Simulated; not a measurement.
# Molecular dynamics of F2H2Si

The input (input.yaml):

```yaml
crystal:
  periodic: [false, false, false]
  atoms:
    - { symbol: Si, position_ang: [-0.008027, -0.014452, 0.012067] }
    - { symbol: H, position_ang: [0.018045, 0.03103, 1.49104] }
    - { symbol: F, position_ang: [1.494694, 0.001457, -0.528743] }
    - { symbol: F, position_ang: [-0.74552, 1.294831, -0.529033] }
    - { symbol: H, position_ang: [-0.696392, -1.206866, -0.530531] }
basis:
  gaussian: { orbitals: "6-31G*" }
hamiltonian:
  xc: pbe0
md:
  timestep: 0.5
  n_steps: 250
  ensemble: nvt_nose_hoover
  temperature: 700.0
  initial_velocities: maxwell_boltzmann
  seed: 708811
  nose_hoover: { tau: 20.0, chain_length: 5 }
  masses: [{ species: H, mass: 2.014 }]
```

Command:

```bash
$ dft run input.yaml --threads 1 --pin off --max-ram 2048MiB --backend cpu --events-out ev --progress --plain --runs-dir out
```

It starts from a relaxed structure.

Output, in part (one step line in 5, the closing report, with atoms numbered from 0):

```
md step     0: t =     0.00 fs  T =   700.0 K  F+E_penalty+E_count = -13337.78293635 eV  E_kin = 0.271446 eV  conserved = -13337.51149035 eV  (22 SCF iters)
md step     5: t =     2.50 fs  T =   617.6 K  F+E_penalty+E_count = -13337.75076576 eV  E_kin = 0.239474 eV  conserved = -13337.51137590 eV  (21 SCF iters)
md step    10: t =     5.00 fs  T =   464.3 K  F+E_penalty+E_count = -13337.69035865 eV  E_kin = 0.180054 eV  conserved = -13337.51125831 eV  (21 SCF iters)
md step    15: t =     7.50 fs  T =   345.2 K  F+E_penalty+E_count = -13337.64190827 eV  E_kin = 0.133852 eV  conserved = -13337.51129280 eV  (21 SCF iters)
md step    20: t =    10.00 fs  T =   244.2 K  F+E_penalty+E_count = -13337.59914641 eV  E_kin = 0.094682 eV  conserved = -13337.51127991 eV  (20 SCF iters)
md step    25: t =    12.50 fs  T =   166.9 K  F+E_penalty+E_count = -13337.56488850 eV  E_kin = 0.064723 eV  conserved = -13337.51121726 eV  (20 SCF iters)
md step    30: t =    15.00 fs  T =   163.1 K  F+E_penalty+E_count = -13337.55829416 eV  E_kin = 0.063264 eV  conserved = -13337.51122189 eV  (20 SCF iters)
md step    35: t =    17.50 fs  T =   233.0 K  F+E_penalty+E_count = -13337.57663053 eV  E_kin = 0.090342 eV  conserved = -13337.51129923 eV  (20 SCF iters)
md step    40: t =    20.00 fs  T =   309.7 K  F+E_penalty+E_count = -13337.59072288 eV  E_kin = 0.120089 eV  conserved = -13337.51131992 eV  (21 SCF iters)
md step    45: t =    22.50 fs  T =   365.0 K  F+E_penalty+E_count = -13337.58945160 eV  E_kin = 0.141540 eV  conserved = -13337.51118510 eV  (21 SCF iters)
md step    50: t =    25.00 fs  T =   498.5 K  F+E_penalty+E_count = -13337.61043081 eV  E_kin = 0.193304 eV  conserved = -13337.51115137 eV  (22 SCF iters)
md step    55: t =    27.50 fs  T =   742.0 K  F+E_penalty+E_count = -13337.66091857 eV  E_kin = 0.287719 eV  conserved = -13337.51131415 eV  (22 SCF iters)
md step    60: t =    30.00 fs  T =   926.2 K  F+E_penalty+E_count = -13337.68063560 eV  E_kin = 0.359157 eV  conserved = -13337.51134331 eV  (21 SCF iters)
md step    65: t =    32.50 fs  T =   932.7 K  F+E_penalty+E_count = -13337.63998799 eV  E_kin = 0.361688 eV  conserved = -13337.51124785 eV  (21 SCF iters)
md step    70: t =    35.00 fs  T =   795.0 K  F+E_penalty+E_count = -13337.55960608 eV  E_kin = 0.308281 eV  conserved = -13337.51117077 eV  (20 SCF iters)
md step    75: t =    37.50 fs  T =   586.1 K  F+E_penalty+E_count = -13337.46416478 eV  E_kin = 0.227295 eV  conserved = -13337.51112971 eV  (21 SCF iters)
md step    80: t =    40.00 fs  T =   364.0 K  F+E_penalty+E_count = -13337.37015079 eV  E_kin = 0.141144 eV  conserved = -13337.51104029 eV  (21 SCF iters)
md step    85: t =    42.50 fs  T =   236.6 K  F+E_penalty+E_count = -13337.31575561 eV  E_kin = 0.091751 eV  conserved = -13337.51084639 eV  (22 SCF iters)
md step    90: t =    45.00 fs  T =   379.2 K  F+E_penalty+E_count = -13337.36549126 eV  E_kin = 0.147052 eV  conserved = -13337.51091552 eV  (21 SCF iters)
md step    95: t =    47.50 fs  T =   733.9 K  F+E_penalty+E_count = -13337.49184702 eV  E_kin = 0.284592 eV  conserved = -13337.51124484 eV  (22 SCF iters)
md step   100: t =    50.00 fs  T =   995.4 K  F+E_penalty+E_count = -13337.57792369 eV  E_kin = 0.386009 eV  conserved = -13337.51130850 eV  (21 SCF iters)
md step   105: t =    52.50 fs  T =  1042.1 K  F+E_penalty+E_count = -13337.58424871 eV  E_kin = 0.404124 eV  conserved = -13337.51116319 eV  (22 SCF iters)
md step   110: t =    55.00 fs  T =   984.1 K  F+E_penalty+E_count = -13337.55656528 eV  E_kin = 0.381630 eV  conserved = -13337.51102134 eV  (21 SCF iters)
md step   115: t =    57.50 fs  T =   956.5 K  F+E_penalty+E_count = -13337.54595570 eV  E_kin = 0.370895 eV  conserved = -13337.51101749 eV  (21 SCF iters)
md step   120: t =    60.00 fs  T =   968.4 K  F+E_penalty+E_count = -13337.55512086 eV  E_kin = 0.375538 eV  conserved = -13337.51109425 eV  (21 SCF iters)
md step   125: t =    62.50 fs  T =   961.6 K  F+E_penalty+E_count = -13337.56130529 eV  E_kin = 0.372870 eV  conserved = -13337.51104676 eV  (21 SCF iters)
md step   130: t =    65.00 fs  T =   957.1 K  F+E_penalty+E_count = -13337.57294997 eV  E_kin = 0.371148 eV  conserved = -13337.51110961 eV  (20 SCF iters)
md step   135: t =    67.50 fs  T =   895.3 K  F+E_penalty+E_count = -13337.56659687 eV  E_kin = 0.347191 eV  conserved = -13337.51127885 eV  (21 SCF iters)
md step   140: t =    70.00 fs  T =   668.8 K  F+E_penalty+E_count = -13337.49644859 eV  E_kin = 0.259356 eV  conserved = -13337.51120614 eV  (22 SCF iters)
md step   145: t =    72.50 fs  T =   374.9 K  F+E_penalty+E_count = -13337.39414547 eV  E_kin = 0.145378 eV  conserved = -13337.51103194 eV  (22 SCF iters)
md step   150: t =    75.00 fs  T =   192.7 K  F+E_penalty+E_count = -13337.32839665 eV  E_kin = 0.074708 eV  conserved = -13337.51093426 eV  (20 SCF iters)
md step   155: t =    77.50 fs  T =   204.5 K  F+E_penalty+E_count = -13337.33502691 eV  E_kin = 0.079310 eV  conserved = -13337.51101251 eV  (20 SCF iters)
md step   160: t =    80.00 fs  T =   342.0 K  F+E_penalty+E_count = -13337.38910528 eV  E_kin = 0.132636 eV  conserved = -13337.51111364 eV  (21 SCF iters)
md step   165: t =    82.50 fs  T =   529.0 K  F+E_penalty+E_count = -13337.45997447 eV  E_kin = 0.205120 eV  conserved = -13337.51106850 eV  (22 SCF iters)
md step   170: t =    85.00 fs  T =   775.8 K  F+E_penalty+E_count = -13337.55128017 eV  E_kin = 0.300841 eV  conserved = -13337.51120770 eV  (21 SCF iters)
md step   175: t =    87.50 fs  T =   955.9 K  F+E_penalty+E_count = -13337.61536068 eV  E_kin = 0.370671 eV  conserved = -13337.51131547 eV  (22 SCF iters)
md step   180: t =    90.00 fs  T =   967.1 K  F+E_penalty+E_count = -13337.61634315 eV  E_kin = 0.375037 eV  conserved = -13337.51116655 eV  (21 SCF iters)
md step   185: t =    92.50 fs  T =   921.9 K  F+E_penalty+E_count = -13337.59968552 eV  E_kin = 0.357508 eV  conserved = -13337.51108483 eV  (22 SCF iters)
md step   190: t =    95.00 fs  T =   907.5 K  F+E_penalty+E_count = -13337.59919674 eV  E_kin = 0.351919 eV  conserved = -13337.51112009 eV  (22 SCF iters)
md step   195: t =    97.50 fs  T =   893.0 K  F+E_penalty+E_count = -13337.60348982 eV  E_kin = 0.346301 eV  conserved = -13337.51125082 eV  (21 SCF iters)
md step   200: t =   100.00 fs  T =   771.2 K  F+E_penalty+E_count = -13337.57050858 eV  E_kin = 0.299061 eV  conserved = -13337.51129889 eV  (22 SCF iters)
md step   205: t =   102.50 fs  T =   543.6 K  F+E_penalty+E_count = -13337.49650311 eV  E_kin = 0.210791 eV  conserved = -13337.51111051 eV  (22 SCF iters)
md step   210: t =   105.00 fs  T =   383.9 K  F+E_penalty+E_count = -13337.44547019 eV  E_kin = 0.148851 eV  conserved = -13337.51112614 eV  (21 SCF iters)
md step   215: t =   107.50 fs  T =   300.9 K  F+E_penalty+E_count = -13337.42118807 eV  E_kin = 0.116679 eV  conserved = -13337.51119612 eV  (22 SCF iters)
md step   220: t =   110.00 fs  T =   257.1 K  F+E_penalty+E_count = -13337.40940078 eV  E_kin = 0.099715 eV  conserved = -13337.51104883 eV  (20 SCF iters)
md step   225: t =   112.50 fs  T =   357.8 K  F+E_penalty+E_count = -13337.45269750 eV  E_kin = 0.138752 eV  conserved = -13337.51106570 eV  (21 SCF iters)
md step   230: t =   115.00 fs  T =   588.2 K  F+E_penalty+E_count = -13337.54707275 eV  E_kin = 0.228110 eV  conserved = -13337.51120942 eV  (21 SCF iters)
md step   235: t =   117.50 fs  T =   812.8 K  F+E_penalty+E_count = -13337.64125166 eV  E_kin = 0.315184 eV  conserved = -13337.51134894 eV  (21 SCF iters)
md step   240: t =   120.00 fs  T =   900.8 K  F+E_penalty+E_count = -13337.68664592 eV  E_kin = 0.349324 eV  conserved = -13337.51138215 eV  (22 SCF iters)
md step   245: t =   122.50 fs  T =   844.3 K  F+E_penalty+E_count = -13337.68017233 eV  E_kin = 0.327402 eV  conserved = -13337.51123932 eV  (21 SCF iters)
md step   250: t =   125.00 fs  T =   768.1 K  F+E_penalty+E_count = -13337.66861314 eV  E_kin = 0.297861 eV  conserved = -13337.51129026 eV  (21 SCF iters)
Total energy: -13337.66863653 eV, -490.1502817961 hartree
Atom 0 at     0.024834    -0.005627     0.003338 Å, force    -1.673923     1.630086     0.518742 eV/Å
Atom 1 at    -0.016783     0.094053     1.499346 Å, force     0.129467    -0.200375    -0.367821 eV/Å
Atom 2 at     1.506631    -0.027755    -0.506709 Å, force     1.136212     0.289798    -0.286954 eV/Å
Atom 3 at    -0.811090     1.295534    -0.529095 Å, force     0.892439    -0.783213     0.305681 eV/Å
Atom 4 at    -0.613882    -1.124025    -0.624371 Å, force    -0.484195    -0.936297    -0.169647 eV/Å
Dipole moment:    -0.046046    -0.238677     0.179129 e Å
```

The run went to its last step. The conserved energy stayed within 0.14 meV per atom of its start (net change 0.04 meV per atom), so the integration is sound. A run of 0.12 ps of so small a system gives no equilibrium averages.

The same pairs are bonded in the first frame and the last. Pairs count as bonded within 1.25 times the sum of covalent radii (0.12 Å more for H–H).

Last frame:

```xyz
5
Properties=species:S:1:pos:R:3
Si 0.025 -0.006 0.003
H -0.017 0.094 1.499
F 1.507 -0.028 -0.507
F -0.811 1.296 -0.529
H -0.614 -1.124 -0.624
```

Time of the run: 5 min on 1 thread of Arm Neoverse V1, on a shared host, peak memory 0.094 GiB.
